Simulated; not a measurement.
Results of r²SCAN-D4 (PAW) for spinel ZnGa2O4.

Run with plane-wave cutoff 560 eV, 8×8×8 k mesh, Fermi–Dirac smearing 0.01 eV, scalar-relativistic PAW data made under PBE.

Cell (relaxed at this level):

```
CELL_PARAMETERS angstrom
      0.00000     4.15203     4.15203
      4.15203     0.00000     4.15203
      4.15203     4.15203     0.00000
ATOMIC_POSITIONS crystal
  Zn 0.00000 0.00000 0.00000
  Zn 0.25000 0.25000 0.25000
  Ga 0.62500 0.12500 0.62500
  Ga 0.12500 0.62500 0.62500
  Ga 0.62500 0.62500 0.12500
  Ga 0.62500 0.62500 0.62500
  O  0.38648 0.84056 0.38648
  O  0.40944 0.86352 0.86352
  O  0.38648 0.38648 0.84056
  O  0.86352 0.40944 0.86352
  O  0.38648 0.38648 0.38648
  O  0.86352 0.86352 0.86352
  O  0.84056 0.38648 0.38648
  O  0.86352 0.86352 0.40944
```

What does this level give for the bulk modulus, band gap, smallest direct gap on the k points sampled and pressure derivative B′ of the bulk modulus?


* **bulk modulus**: 202 GPa
* **band gap**: 3.30 eV (indirect)
* **smallest direct gap on the k points sampled**: 3.48 eV
* **pressure derivative B′ of the bulk modulus**: 4.5

Note: the bulk modulus comes from volumes at which shape and atoms were relaxed.

Spin–orbit coupling is not included.

It cost about 8 core-minutes (a rough figure) of CPU time.
